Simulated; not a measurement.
# AlH3O (singlet): from Hartree-Fock to the top rungs at distance Al1–O2 = 1.304 Å, cc-pVDZ

One table from this session's results is given with a row withheld; the runs are named, their logs left out.

Program: an electronic-structure code, Gaussian basis. Level of theory: cc-pVDZ, core rule «outside noble gas», up to 6 orbitals frozen. These are calculated values, not measurements.

To be run: UHF; CCSD(T) on RHF; BCCD(T) on RHF; CISD; CCSDT(Q) on RHF; CASSCF and MRCISD+Q, 2 electrons in 2 orbitals; CASSCF and NEVPT2, 2 electrons in 2 orbitals.

23 further runs of the same task are left out: 2 for a mislabelled method, 10 for a known fault of the program, 7 that didn't finish, 4 set aside as unsound or not needed.

**The geometry**

The geometry derives from a PBE0/def2-TZVP stationary point (not a proven minimum). One bond is set to the value named and the two fragments are kept rigid.

5 atoms, charge 0, spin multiplicity 1.

Atoms are counted from 1 here; the program's logs count them from 0.

Bond lengths: Al1–O2 1.304 Å, Al1–H3 1.581 Å, Al1–H4 1.581 Å, O2–H5 0.944 Å. Angles: O2–Al1–H3 118.7°, O2–Al1–H4 118.7°, H3–Al1–H4 122.6°, Al1–O2–H5 180.0°.

As a file:

```
Al    0.0000    0.0000    0.4695
O     0.0000    0.0000   -0.8345
H     0.0000    1.3868    1.2295
H     0.0000   -1.3868    1.2295
H     0.0000    0.0000   -1.7788
```

The first run:

Contents of in.yaml:

```yaml
crystal:
  periodic: [false, false, false]
  atoms:
    - {symbol: Al, position_ang: [0.000000, 0.000000, 0.469456]}
    - {symbol: O, position_ang: [0.000000, 0.000000, -0.834544]}
    - {symbol: H, position_ang: [0.000000, 1.386849, 1.229467]}
    - {symbol: H, position_ang: [0.000000, -1.386849, 1.229467]}
    - {symbol: H, position_ang: [0.000000, 0.000000, -1.778769]}
basis:
  gaussian: {orbitals: cc-pVDZ}
magnetization: {spin_polarized: true, initial_magnetization: 0}
hamiltonian: {xc: hf}
output: {orbitals: {seedname: orbitals}}
```

Started as:

```
$ dft run in.yaml --threads 1 --pin off --events-out ev --progress --plain --max-ram 2393MiB
```

Among the steps run: UHF; CCSD(T) on RHF; BCCD(T) on RHF; CISD; CCSDT(Q) on RHF; CASSCF and MRCISD+Q, 2 electrons in 2 orbitals; CASSCF and NEVPT2, 2 electrons in 2 orbitals.

One table of the session follows, with a row left open; its other results are not shown here.

| method | from RCCSDT(Q) (meV) |
| --- | --- |
| RHF | +7575.5 |
| RMP2 | +727.4 |
| RCCSD | +134.4 |
| RCCSD(T) | ? |
| BCCD(T) | +24.3 |
| RCCSDT | +14.8 |
| RCCSDT(Q) | 0 |
| CASSCF pair | +7042.1 |
| NEVPT2 pair | +714.8 |
| MRCISD pair | +554.2 |
| MRCISD+Q pair | +58.3 |

Estimate the missing values for RCCSD(T).

The run gave: from RCCSDT(Q) (meV): +25.3. In the column «from RCCSDT(Q) (meV)» it lies between BCCD(T) (+24.3) and MRCISD+Q pair (+58.3).

Among the levels timed on like hardware and quicker than the yardstick, those that no quicker one beats, quickest first: RCCSD(T) (0.33 s, +25.3 meV); BCCD(T) (0.89 s, +24.3 meV). Runs this short are mostly start-up, so their order is noise.

Not comparable, so not listed: CISD (they don't share determinant, frozen orbitals or solution with the rows shown, or repeat one).

To keep in mind: Of the multireference levels listed MRCISD+Q pair comes nearest in total energy (+58.3 meV), which doesn't show that its space is the better one.

Timing: 7 timed runs behind this (inputs of 5 atoms) took 0.33 to 6 s of wall time each (median 0.78 s), on one thread of Arm Neoverse V2. Of these: CCSD(T)/cc-pVDZ, 0.33 s; BCCD(T)/cc-pVDZ, 0.89 s; CCSDT(Q)/cc-pVDZ, 6 s. The times give a sense of scale, and aren't a controlled comparison. The hosts were shared, and the program was a development build.
